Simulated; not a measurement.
## Relaxing SnRu

Computed with an electronic-structure code, DFT r2SCAN, scalar-relativistic, plane waves, PAW. Cutoff 500 eV, Γ-centred k mesh, Gaussian smearing, no spin polarisation in the final step.

The start puts SnRu on the CuPt (L1_1) structure type (R-3m, No. 166), with Sn in place of Cu, Ru in place of Pt, at a guessed volume.

```
CELL_PARAMETERS angstrom
1.50383 0.86823 4.78997
-1.50383 0.86823 4.78997
0.00000 -1.73647 4.78997
ATOMIC_POSITIONS crystal
Sn 0.00000 0.00000 0.00000
Ru 0.50000 0.50000 0.50000
```

Cell and atoms relax at zero pressure; the relaxation can't lower the symmetry of the start. After a coarse first stage the cell is made exact in the group found at 0.06 Å.

Energies over the elements count from the elements' standard structures at the same level, with no empirical corrections.

Q: Describe the relaxed structure.

A: It keeps R-3m (No. 166). The result has the CuPt (L1_1) structure. Conventional cell: a = 3.133 Å, c = 12.260 Å. Sn has 6 Ru at 2.73 Å and 6 Sn at 3.13 Å; Ru is coordinated by 6 Sn at 2.73 Å and 6 Ru at 3.13 Å.

Space group R-3m:H (No. 166). a = 3.133 Å, b = 3.133 Å, c = 12.260 Å, α = 90.00°, β = 90.00°, γ = 120.00°
```csv
atom,site,symmetry,x,y,z
Sn,3a,-3m,0.0000,0.0000,0.0000
Ru,3b,-3m,0.6667,0.3333,0.8333
```

Q: What are its volume, energy, density and gap?

A: The volume per atom is 17.37 Å³, the density is 10.50 g/cm³ and the energy over the elements is 0.16 eV/atom. The gap on the 21×21×21 mesh is 0 eV (a metal).

The final run used a 21×21×21 mesh on its 2-atom cell and 0.10 eV smearing. The k mesh leaves about 4 meV/atom of noise in metals. A structure relaxed within its symmetry needn't be a true minimum. The steps took roughly 16 core-minutes in all.